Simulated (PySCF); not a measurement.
# SiNH4 (SMILES [NH][SiH3]): UM06-2X/STO-3G

What is the vertical doublet–quartet gap of SiNH4 at UM06-2X/STO-3G? Input form: a Python script.

The results are computed with PySCF 2.14.0.

8 further runs of the same task are left out: 8 set aside as unsound or not needed.

## 1. Starting point

SiNH4: 6 atoms, total charge 0, spin state doublet. As SMILES, `[NH][SiH3]`. Geometry: relaxed at PBE0-D4/def2-TZVP.

Bond lengths: N1–Si2 1.753 Å, N1–H3 1.023 Å, Si2–H4 1.491 Å, Si2–H5 1.491 Å, Si2–H6 1.481 Å. Angles: N1–Si2–H4 110.8°, N1–Si2–H5 109.1°, N1–Si2–H6 109.3°, Si2–N1–H3 111.9°, H4–Si2–H5 108.6°, H4–Si2–H6 109.5°, H5–Si2–H6 109.5°.

## 2. The energy at UM06-2X/STO-3G

Input file run.py:

```python
from pyscf import gto, dft

system = gto.M(
    atom='''
N        0.592100      -0.835200       0.909500
Si      -0.203700       0.347600      -0.110000
H        0.922800      -1.640700       0.372700
H       -1.310600      -0.282300      -0.885500
H        0.789500       0.911800      -1.068900
H       -0.748100       1.434800       0.736200
''',
    max_memory=1860,
    basis='sto-3g',
    charge=0,
    spin=1,
    verbose=3,
)

mf = dft.UKS(system)
mf.xc = 'm06-2x'
mf.conv_tol = 1e-10
mf.grids.level = 5
mf.kernel()
if not mf.converged:
    mf = mf.newton().run(mf.mo_coeff, mf.mo_occ)

e_tot = mf.e_tot
print(f'total energy: {e_tot:.8f} hartree')
```

Run with:

```bash
OMP_NUM_THREADS=1 python run.py
```

Log:

```text
WARN: HOMO -0.228374639462611 >= LUMO -0.228374639462612

converged SCF energy = -342.481420972884  <S^2> = 0.75322622  2S+1 = 2.0032236
total energy: -342.48142097 hartree
```

Wall time 8.1 s (1 thread of Intel Xeon Platinum 8375C at 2.90GHz (Ice Lake), shared host); peak memory 0.22 GiB.

## 3. The quartet

Input file input.py:

```python
from pyscf import gto, dft

molecule = gto.M(
    atom='''
N      0.592100    -0.835200     0.909500
Si    -0.203700     0.347600    -0.110000
H      0.922800    -1.640700     0.372700
H     -1.310600    -0.282300    -0.885500
H      0.789500     0.911800    -1.068900
H     -0.748100     1.434800     0.736200
''',
    verbose=4,
    max_memory=1860,
    spin=3,
    basis='sto-3g',
)

myscf = dft.UKS(molecule, xc='m06-2x')
myscf.grids.level = 5
myscf.conv_tol = 1e-10
myscf.kernel()
if not myscf.converged:
    myscf = myscf.newton().run(myscf.mo_coeff, myscf.mo_occ)

energy = myscf.e_tot
print('E(%s) = %.9f' % ('M06-2X', energy))
```

Run with:

```bash
OMP_NUM_THREADS=1 python input.py
```

Log:

```text
PySCF version 2.14.0

[... 62 lines left out ...]
[... the frontier-level lines of each cycle are left out ...]
[... 11 lines left out ...]
[... 11 lines left out ...]
[... 11 lines left out ...]
[... 11 lines left out ...]
[... 5 lines left out ...]

cycle= 11 E= -342.125041926827  delta_E= -7.38e-10  |g|= 5.52e-06  |ddm|= 0.000115


cycle= 12 E= -342.125041927005  delta_E= -1.78e-10  |g|= 1.47e-06  |ddm|= 8.4e-05


cycle= 13 E= -342.125041927015  delta_E= -1.08e-11  |g|= 6.79e-07  |ddm|= 1.74e-05


Extra cycle  E= -342.125041927018  delta_E= -2.16e-12  |g|= 4.21e-07  |ddm|= 6.79e-06
converged SCF energy = -342.125041927018  <S^2> = 3.752233  2S+1 = 4.0011164
E(M06-2X) = -342.125041927
```

It took 8.4 s on 1 thread of Intel Xeon Platinum 8375C at 2.90GHz (Ice Lake), shared host; peak memory 0.21 GiB.

## 4. Results

Level: UM06-2X/STO-3G.

```
                                        quantity          value
                           doublet: total energy  -342.48142 Eh
                          doublet: dipole moment         1.52 D
     doublet: HOMO energy (highest over α and β)       -5.74 eV
      doublet: LUMO energy (lowest over α and β)        2.58 eV
                                   doublet: ⟨S²⟩          0.753
                           quartet: total energy  -342.12504 Eh
                          quartet: dipole moment         2.28 D
                                   quartet: ⟨S²⟩          3.752
vertical energy of the quartet above the doublet       9.698 eV
```

At this shape the quartet lies 9.70 eV (936 kJ/mol) above the doublet. In a minimal basis such a difference can be off by several eV, whatever the method. Mulliken charges (quartet) run from -0.17 on H6 to +0.40 on Si2.
